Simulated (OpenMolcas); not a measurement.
# MP2/6-31G(d) (spherical functions) run of CH6N+ (methanamine, conjugate acid)

Aim: the energy change on altering one bond length of CH6N+ (methanamine, conjugate acid) at MP2/6-31G* (spherical functions), from 2 runs. 

The results are computed with OpenMolcas 26.06.

1 further run of the same task is left out (set aside as unsound or not needed).

### 1 The molecule

CH6N+: 8 atoms, total charge +1, spin state singlet. As SMILES, `C[NH3+]`. The coordinates come from a PBE0-D4/def2-TZVP relaxation.

Bond lengths: C1–N2 1.497 Å, C1–H3 1.087 Å, C1–H4 1.088 Å, C1–H5 1.087 Å, N2–H6 1.023 Å, N2–H7 1.023 Å, N2–H8 1.023 Å. Some angles: C1–N2–H6 111.4°, C1–N2–H7 111.4°, C1–N2–H8 111.4°, N2–C1–H3 108.5°, N2–C1–H4 108.5°, N2–C1–H5 108.5°, H6–N2–H7 107.4°, H6–N2–H8 107.4°, H7–N2–H8 107.4°, H3–C1–H4 110.4°.

### 2 A single-point energy at MP2/6-31G(d) (spherical functions)

The input, coord.xyz:

```xyz
8

C     -0.225100     0.293000    -0.663400
N      0.218700    -0.284600     0.644500
H     -0.041000    -0.440800    -1.444600
H     -1.286800     0.519400    -0.597800
H      0.345600     1.199300    -0.851500
H      0.065500     0.371300     1.413900
H      1.214900    -0.515300     0.632300
H     -0.291800    -1.142300     0.866700
```

The input, job.input:

```
>>> EXPORT MOLCAS_PRINT=2

&GATEWAY
 BASLIB = $CurrDir
 COORD = coord.xyz
 BASIS = 6-31Gs
 GROUP = NoSym

&SEWARD

&SCF
 CHARGE = 1
 PRORBITALS = 0

&MBPT2
 FROZEN = 2
```

The basis set 6-31G* is read from a file made from the Basis Set Exchange's data (not shown).

Run with:

```
export MOLCAS_MEM=1860
pymolcas job.input > job.log
```

The program printed:

```text
--- Start Module: gateway ---
[...]
--- Stop Module: gateway /rc=_RC_ALL_IS_WELL_ ---
[...]
      Basis functions           40
[...]
--- Start Module: scf ---
[...]
       Convergence after  12 Iterations
[...]
::    Total SCF energy                                -95.5718284908
[...]
      Total spin, S                                     0.0000000000
[...]
      Total electronic charge=   18.000000
      Total            charge=    1.000000
[...]
      Dipole Moment (debye):
      Origin of the operator (angstrom)=    0.0115   -0.0149    0.0338
                   X=  6.6127E-01               Y= -8.6041E-01               Z=  1.9482E+00           Total=  2.2301E+00
      Center of Charge (angstrom)
[...]
--- Stop Module: scf /rc=_RC_ALL_IS_WELL_ ---
--- Start Module: mbpt2 ---
[...]
WARNING!
Default frozen orbitals as non valence orbitals is overwritten by user input.
Default values:   2
[...]
       Reference weight ( Cref**2 )         =        0.91800
::    Total MBPT2 energy                              -95.8643237768
[...]
      Total MBPT2 calculations                           0.04      0.05
--- Stop Module: mbpt2 /rc=_RC_ALL_IS_WELL_ ---
[...]
```

Wall time 2 s (1 thread of Arm Neoverse V1, shared host); peak memory 0.37 GiB.

### 3 The distorted shape

The input, coord.xyz:

```xyz
8

C      0.040287     0.236408    -0.679798
N      0.484087    -0.341192     0.628102
H      0.224387    -0.497392    -1.460998
H     -1.286800     0.519400    -0.597800
H      0.610987     1.142708    -0.867898
H      0.330887     0.314708     1.397502
H      1.480287    -0.571892     0.615902
H     -0.026413    -1.198892     0.850302
```

The input, job.inp:

```
&GATEWAY
 BasLib = $CurrDir
 Coord = coord.xyz
 Basis = 6-31Gs
 Group = NoSym

&SEWARD

&SCF
 Charge = 1
 PrOrbitals = 0

&MBPT2
 Frozen = 2
```

The basis set 6-31G* is read from a file made from the Basis Set Exchange's data (not shown).

Run with:

```
export MOLCAS_MEM=1860
pymolcas job.inp > job.log
```

The program printed:

```text
--- Start Module: gateway ---
[...]
--- Stop Module: gateway /rc=_RC_ALL_IS_WELL_ ---
[...]
      Basis functions           40
[...]
--- Start Module: scf ---
[...]
       Convergence after  12 Iterations
[...]
::    Total SCF energy                                -95.5374059020
[...]
      Total spin, S                                     0.0000000000
[...]
      Total electronic charge=   18.000000
      Total            charge=    1.000000
[...]
      Dipole Moment (debye):
      Origin of the operator (angstrom)=    0.2685   -0.0697    0.0179
                   X=  6.9014E-01               Y= -8.7284E-01               Z=  1.9637E+00           Total=  2.2571E+00
      Center of Charge (angstrom)
[...]
--- Stop Module: scf /rc=_RC_ALL_IS_WELL_ ---
--- Start Module: mbpt2 ---
[...]
WARNING!
Default frozen orbitals as non valence orbitals is overwritten by user input.
Default values:   2
[...]
       Reference weight ( Cref**2 )         =        0.91407
::    Total MBPT2 energy                              -95.8339908269
[...]
      Total MBPT2 calculations                           0.04      0.05
--- Stop Module: mbpt2 /rc=_RC_ALL_IS_WELL_ ---
[...]
```

It took 2 s on 1 thread of Arm Neoverse V1, shared host; peak memory 0.37 GiB.

### 4 What came out

Level: MP2/6-31G* (spherical functions), 2 core orbitals frozen.

| quantity | value |
| --- | --- |
| first shape: total energy | -95.86432 Eh |
| first shape: HOMO energy (Hartree–Fock orbitals) | -21.32 eV |
| first shape: LUMO energy (Hartree–Fock orbitals) | -1.14 eV |
| first shape: HOMO–LUMO gap (Hartree–Fock orbitals) | 20.18 eV |
| first shape: correlation energy (2 core orbitals frozen) | -292.5 mEh |
| distorted shape: total energy | -95.83399 Eh |
| distorted shape: HOMO energy (Hartree–Fock orbitals) | -19.63 eV |
| distorted shape: LUMO energy (Hartree–Fock orbitals) | -1.17 eV |
| distorted shape: HOMO–LUMO gap (Hartree–Fock orbitals) | 18.46 eV |
| distorted shape: correlation energy (2 core orbitals frozen) | -296.6 mEh |
| energy change with the C1–H4 bond stretched from 1.088 to 1.359 Å | 0.825 eV |

**Reading.** With the C1–H4 bond stretched from 1.088 to 1.359 Å the energy rises by 0.83 eV (79.6 kJ/mol). The first shape isn't relaxed at this level, so the change isn't measured from a minimum. Mulliken charges (first shape) of the mean-field density run from -0.88 on N2 to +0.48 on H6. Mulliken charges (distorted shape) of the mean-field density run from -0.87 on N2 to +0.48 on H6.
